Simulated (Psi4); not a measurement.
**SiO2 (SMILES O=[Si]=O): MP2/cc-pVDZ (density fitting, density fitting for correlation, sweep point 1)**

Aim: the vertical ionisation energy of SiO2 at MP2/cc-pVDZ (density fitting, density fitting for correlation, sweep point 1), from 2 runs. 

The results are computed with Psi4 1.11.

## Step 1: The system as given

SiO2: 3 atoms, total charge 0, spin state singlet. SMILES: `O=[Si]=O`. Geometry: relaxed at PBE0-D4/def2-TZVP.

Bond lengths: O1–Si2 1.506 Å, Si2–O3 1.506 Å. Angles: O1–Si2–O3 180.0°.

## Step 2: A single-point energy at MP2/cc-pVDZ (density fitting, density fitting for correlation, sweep point 1)

input.inp reads:

```
memory 1600 MB

molecule {
  0 1
  O      0.697730     1.229600     0.518760
  Si    -0.000010     0.000000     0.000000
  O     -0.697730    -1.229610    -0.518760
  symmetry c1
}

set puream true
set scf_type df
set num_frozen_docc 7

e = energy('mp2/cc-pVDZ')
print_variables()
```

The run is started by

```console
$ psi4 -i input.inp -o input.out -n 1
```

input.out:

```text
[...]
  Running in c1 symmetry.
[...]
  Nuclear repulsion =   89.956438948079580
[...]
  Multiplicity = 1
[...]
  Nalpha       = 15
  Nbeta        = 15
[...]
    Number of basis functions: 46
[...]
   @DF-RHF iter   1:  -438.39974723291260   -9.07422e-01   1.58024e-02 DIIS/ADIIS
[...]
   @DF-RHF iter  11:  -438.62906438539108   -2.27374e-13   1.97937e-09 DIIS
[...]
    Orbital Energies [Eh]
    ---------------------
    Doubly Occupied:
       1A    -68.889824     2A    -20.580547     3A    -20.580529
       4A     -6.240556     5A     -4.346597     6A     -4.345497
       7A     -4.345497     8A     -1.325065     9A     -1.298710
      10A     -0.646155    11A     -0.561754    12A     -0.546265
      13A     -0.546265    14A     -0.500431    15A     -0.500431
[...]
  @DF-RHF Final Energy:  -438.62906438539108
   => Energetics <=
    Nuclear Repulsion Energy =             89.9564389480795796
    One-Electron Energy =                -786.6627631835344800
    Two-Electron Energy =                 258.0772598500637969
    Total Energy =                       -438.6290643853910751
[...]
 Multipole Moments:
 ------------------------------------------------------------------------------------
     Multipole            Electronic (a.u.)      Nuclear  (a.u.)        Total (a.u.)
 ------------------------------------------------------------------------------------
 L = 1.  Multiply by 2.5417464519 to convert [e a0] to [Debye]
 Dipole X            :         -0.0000294           -0.0000001           -0.0000295
 Dipole Y            :         -0.0000005           -0.0000000           -0.0000005
 Dipole Z            :         -0.0000014           -0.0000000           -0.0000014
 Magnitude           :                                                    0.0000295
[...]
```

Run time: 3.3 s. Hardware: 1 thread of Intel Xeon at 2.70GHz, shared host; peak memory 0.25 GiB.

## Step 3: The doublet cation at the same level

o2si.dat reads:

```
memory 1600 mb

molecule geom {
  1 2
  O      0.697730     1.229600     0.518760
  Si    -0.000010     0.000000     0.000000
  O     -0.697730    -1.229610    -0.518760
  symmetry c1
}

set globals {
  reference       uhf
  puream          true
  scf_type        df
  num_frozen_docc 7
  maxiter         100
}

e_tot, wfn = energy("mp2/cc-pVDZ", return_wfn=True)
```

The run is started by

```console
$ psi4 -i o2si.dat -o o2si.out -n 1
```

o2si.out:

```text
[...]
  Running in c1 symmetry.
[...]
  Nuclear repulsion =   89.956438948079580
[...]
  Multiplicity = 2
[...]
  Nalpha       = 15
  Nbeta        = 14
[...]
    Number of basis functions: 46
[...]
   @DF-UHF iter   1:  -438.05633067125882   -5.64005e-01   1.01229e-02 ADIIS/DIIS
[...]
   @DF-UHF iter  21:  -438.21663975843677    8.85620e-11   4.84640e-09 DIIS
[...]
   @S^2 Observed:                1.091358325E+00
[...]
    Orbital Energies [Eh]
    ---------------------
    Alpha Occupied:
       1A    -69.202965     2A    -20.969225     3A    -20.969211
       4A     -6.554593     5A     -4.665111     6A     -4.660689
       7A     -4.654024     8A     -1.731459     9A     -1.711704
      10A     -1.001332    11A     -0.973056    12A     -0.958410
      13A     -0.942365    14A     -0.909273    15A     -0.886349
    Alpha Virtual:
      16A     -0.250113    17A     -0.162927    18A     -0.160510
      19A      0.047937    20A      0.154142    21A      0.183363
      22A      0.189946    23A      0.228184    24A      0.228617
      25A      0.414048    26A      0.425216    27A      0.619780
[...]
  @DF-UHF Final Energy:  -438.21663975843677
   => Energetics <=
    Nuclear Repulsion Energy =             89.9564389480795796
    One-Electron Energy =                -776.4932318308677850
    Two-Electron Energy =                 248.3201531243514353
    Total Energy =                       -438.2166397584367132
  UHF NO Occupations:
  HONO-2 :   13  A 1.9919610
  HONO-1 :   14  A 1.8297660
[...]
 Multipole Moments:
 ------------------------------------------------------------------------------------
     Multipole            Electronic (a.u.)      Nuclear  (a.u.)        Total (a.u.)
 ------------------------------------------------------------------------------------
 L = 1.  Multiply by 2.5417464519 to convert [e a0] to [Debye]
 Dipole X            :         -0.0004725           -0.0000001           -0.0004726
 Dipole Y            :         -0.0000088           -0.0000000           -0.0000088
 Dipole Z            :          0.0000008           -0.0000000            0.0000008
 Magnitude           :                                                    0.0004727
[...]
```

Wall time 3.3 s (1 thread of Intel Xeon at 2.70GHz, shared host); peak memory 0.25 GiB.

## Step 4: Outcome

At MP2/cc-pVDZ (density fitting, density fitting for correlation, sweep point 1), 7 core orbitals frozen:

| quantity | value |
| --- | --- |
| singlet SiO2: total energy | -439.10049 Eh |
| singlet SiO2: HOMO energy (Hartree–Fock orbitals) | -13.62 eV |
| singlet SiO2: LUMO energy (Hartree–Fock orbitals) | 0.67 eV |
| singlet SiO2: HOMO–LUMO gap (Hartree–Fock orbitals) | 14.29 eV |
| singlet SiO2: correlation energy (7 core orbitals frozen) | -471.4 mEh |
| doublet cation: total energy | -438.61095 Eh |
| doublet cation: HOMO energy (Hartree–Fock orbitals) (highest over α and β) | -18.70 eV |
| doublet cation: LUMO energy (Hartree–Fock orbitals) (lowest over α and β) | -9.13 eV |
| doublet cation: correlation energy (7 core orbitals frozen) | -394.3 mEh |
| doublet cation: ⟨S²⟩ of the reference determinant | 1.091 |
| vertical ionisation energy (to the doublet cation) | 13.321 eV |

**Reading.** The vertical ionisation energy comes to 13.32 eV (307 kcal/mol). ⟨S²⟩ (doublet cation) is 1.09 where a pure doublet has 0.75: the reference is spin-contaminated.
